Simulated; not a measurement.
Input (wB97X/def2-TZVPD):

Input:
```yaml
crystal:
  periodic: [false, false, false]
  atoms:
    - {symbol: C, position_ang: [-0.00677442, 1.13492425, 0.30903550]}
    - {symbol: C, position_ang: [0.00621328, -1.13287317, 0.31648329]}
    - {symbol: C, position_ang: [0.74276151, 0.00321406, -0.31659517]}
    - {symbol: C, position_ang: [-0.74219232, -0.00529457, -0.31789940]}
    - {symbol: H, position_ang: [-0.00831064, 1.23676748, 1.39372236]}
    - {symbol: H, position_ang: [-0.01170322, 2.07740938, -0.22784986]}
    - {symbol: H, position_ang: [0.00580282, -1.22760088, 1.40181571]}
    - {symbol: H, position_ang: [0.01209977, -2.07885887, -0.21420004]}
    - {symbol: H, position_ang: [1.42548386, 0.00439170, -1.14856569]}
    - {symbol: H, position_ang: [-1.42342090, -0.01193223, -1.15106786]}
basis:
  gaussian:
    orbitals: def2-TZVPD
hamiltonian:
  xc: {name: wB97X}
total_charge: -1
magnetization: {spin_polarized: true, initial_magnetization: 1}
```

End of the output:

```
integrals: 0.12 GiB planned
1002 factors; their error is unknown
integrals: 0.15 GiB planned
402 factors; integrals over basis functions are off by at most 2.7e-6 eV
mean field: 1.60 GiB planned
mean field evaluation 1: about -4241.0176 eV, gradient 1.2e1 eV
mean field evaluation 2: about -4241.8642 eV, gradient 6.3e0 eV
mean field evaluation 4: about -4242.1413 eV, gradient 6.1e-1 eV
mean field evaluation 8: about -4242.1563 eV, gradient 2.3e-1 eV
mean field evaluation 16: about -4242.2030 eV, gradient 8.0e-2 eV
mean field evaluation 32: about -4242.1237 eV, gradient 5.1e-6 eV
integrals: 0.41 GiB planned
a density is far from that of the atoms, so the factors are made again for it
1448 factors; integrals over basis functions are off by at most 1.1e-3 eV
402 factors; integrals over basis functions are off by at most 2.7e-6 eV
mean field: 1.84 GiB planned
mean field evaluation 64: about -4242.1236 eV, gradient 2.6e-3 eV
mean field -4242.12358370 eV, -155.8951662863 hartree, gradient 3.7e-6 eV, S^2 0.750824; 0 other end points of the search recorded, 0 dependent functions left out
reference -4242.12358709 eV, -155.8951664110 hartree; 16, 15 occupied and 186, 187 virtual orbitals, 1448 factors
Total energy: -4242.12358709 eV, -155.8951664110 hartree
```

This state (charge -1, doublet) is run at the relaxed geometry of the species with charge 0 and multiplicity 1.
